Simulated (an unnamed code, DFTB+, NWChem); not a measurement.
## Strength of the C–S bond: C3H8S → C3H7 + HS

Species: C3H8S (2-propanethiol) `CC(C)S`, singlet; C3H7 (methylethyl) `C[CH]C`, doublet; HS, doublet. 

Shapes, held fixed at every level: PBE0-D4/def2-TZVP. Flexible molecules stand in one conformer, not always the lowest. Programs: unnamed code, DFTB+ 25.1, NWChem 7.3.0. A level may come from different programs for different species; with the same settings they agree closely. The zero-point and thermal change to 298 K, harmonic and unscaled (PBE0-D4/def2-TZVP), is -16.5 kJ/mol.

| level | kind | ΔH(298 K) (kJ/mol) | less CCSD(T)/CBS estimate |
| --- | --- | --- | --- |
| DFTB2 | semi-empirical | +343.6 | +30.5 |
| HF/cc-pVDZ | Hartree–Fock | +163.2 | -149.9 |
| r2SCAN-D4/def2-TZVPP | meta-GGA | +282.1 | -31.0 |
| PBE0-D4/def2-TZVPP | global hybrid | +298.3 | -14.8 |
| r2SCAN0-D4/def2-TZVPP | global hybrid | +277.2 | -35.9 |
| wB97M-V/def2-TZVPP | range-separated hybrid | +309.4 | -3.7 |
| wB97X-V/def2-TZVPP | range-separated hybrid | +306.8 | -6.3 |
| MP2/def2-TZVPP | perturbation theory | +325.4 | +12.3 |
| CCSD(T)/CBS estimate | coupled cluster or CI | +313.1 | 0.0 |

The highest level, CCSD(T)/CBS estimate, gives ΔH(298 K) = +313.1 kJ/mol; the levels span +163.2 to +343.6. The column of differences is taken from that level and isn't an error. Hartree–Fock misses the correlation of the pair that is broken and comes out low. No measured value is set beside it here. Open shells run unrestricted unless RO is named. The CBS estimate extrapolates MP2 from def2-TZVPP and def2-QZVPP and adds CCSD(T) − MP2 in the triple-zeta set, cores frozen.

Cost: PBE0-D4/def2-TZVP vibrational analysis in the unnamed code (3 runs, 2 to 12 atoms), 3.9 to 93 s each on 2 to 4 threads. Some hosts were shared, so the times are rough. The unnamed code was a development build.
